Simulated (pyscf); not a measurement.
Elimination: `[CH3][N]([CH3])[Ti]([NH2])([N]([CH3])[CH3])[N]([CH3])[CH3]` → `[CH3][N]([CH3])[Ti](=[NH])[N]([CH3])[CH3]` + `[CH3][NH][CH3]`

Gas phase, singlet surface, charge 0. Bonds broken: Ti1–N2, N5–H18. Bonds formed: N2–H18. Optimised with ωB97X-D3(BJ)/def2-SVP in PySCF.

Transition state (Å):

```xyz
31

Ti     0.5428     0.1598    -0.0189
N      0.7469    -1.9031     0.0933
C      1.0309    -2.6353    -1.1236
C     -0.0229    -2.6399     1.0735
N      2.1090     0.1514     0.7566
N      0.5825     0.6929    -1.8215
C      1.5980     1.2980    -2.6478
C     -0.6004     0.2589    -2.5297
N     -0.8985     0.7780     1.0577
C     -2.1383     1.3521     0.5836
C     -0.7938     0.8040     2.5033
H      1.6822    -2.0340    -1.7772
H      1.5484    -3.5922    -0.9119
H      0.1120    -2.8782    -1.6951
H     -1.0466    -2.8726     0.7179
H      0.4641    -3.6004     1.3359
H     -0.1211    -2.0502     1.9985
H      1.7551    -1.1191     0.5695
H      2.9226     0.2860     1.3481
H      1.9303     0.6120    -3.4534
H      1.2338     2.2241    -3.1359
H      2.4729     1.5525    -2.0329
H     -1.1781     1.1009    -2.9614
H     -0.3552    -0.4407    -3.3537
H     -1.2830    -0.2857    -1.8470
H     -2.2634     2.3983     0.9287
H     -2.1755     1.3662    -0.5167
H     -3.0199     0.7834     0.9433
H     -1.5807     0.1849     2.9806
H      0.1864     0.4199     2.8221
H     -0.9002     1.8326     2.9036
```

One imaginary mode, 1754i cm⁻¹; descent along it reached the two sides named, in the forms told below.

```tsv
bond	change	reactant side (Å)	saddle	product side
Ti1–N2	breaks	1.883	2.076	2.185
N5–H18	breaks	1.017	1.332	2.9
N2–H18	forms	3.4	1.363	1.021
```

Electronic energies relative to the reactant's lowest minimum found (kcal/mol):

| level | barrier | reaction energy | reverse barrier |
|---|---|---|---|
| ωB97X-D3(BJ)/def2-TZVP | 40.2 | +57.8 | -17.6 |
| PBE/def2-TZVP | 34.9 | +48.5 | -13.6 |
| r²SCAN/def2-TZVP | 37.4 | +54.9 | -17.6 |
| B3LYP-D3(BJ)/def2-TZVP | 39.5 | +56.0 | -16.5 |
| PBE0-D3(BJ)/def2-TZVP | 37.6 | +55.8 | -18.2 |
| M06-2X/def2-TZVP | 40.2 | +58.6 | -18.4 |
| ωB97M-D3(BJ)/def2-TZVP | 39.4 | +53.3 | -13.9 |
| HF/def2-TZVP | 52.4 | +50.0 | 2.4 |

With ωB97M-D3(BJ)/def2-TZVP energies and thermal terms (ideal gas, 1 atm, RRHO with modes under 100 cm⁻¹ raised to 100, one conformer, R ln 2 for chiral ones without a mode under 150 cm⁻¹), in kcal/mol:

```tsv
T (K)	ΔH‡	ΔG‡	ΔH	ΔG
298	36.7	37.9	+52.5	+40.4
600	36.0	39.5	+51.2	+28.7
900	35.6	41.3	+50.0	+17.6
1200	35.2	43.3	+48.7	+7.0
```

On the product side the descent ends in an adduct with a N–Ti contact (not fully relaxed), 41.0 kcal/mol under the separated species and 23.3 kcal/mol under the saddle at ωB97X-D3(BJ)/def2-TZVP. At ωB97X-D3(BJ), PBE, r²SCAN, B3LYP-D3(BJ), PBE0-D3(BJ), M06-2X, ωB97M-D3(BJ) the saddle lies under the separated products, which points to a path from their complex (located at ωB97X-D3(BJ) alone), and parting the products costs more than the saddle. What is counted as broken (N–Ti) persists as a longer contact in the product adduct; parting that adduct is a step of its own. At the saddle there is also a short H–Ti contact that neither side keeps. H₃C–N(CH₃)–Ti(=NH)–N(CH₃)–CH₃ lies 18.7 kcal/mol over its isomer H₃C–CH₂–N(CH₂–CH₃)–Ti(=NH)–NH₂ (electronic energy, ωB97M-D3(BJ)). H₃C–NH–CH₃ lies 7.8 kcal/mol over its isomer H₃C–CH₂–NH₂ (electronic energy, ωB97M-D3(BJ)). One saddle was located; it need not be the lowest between these sides.
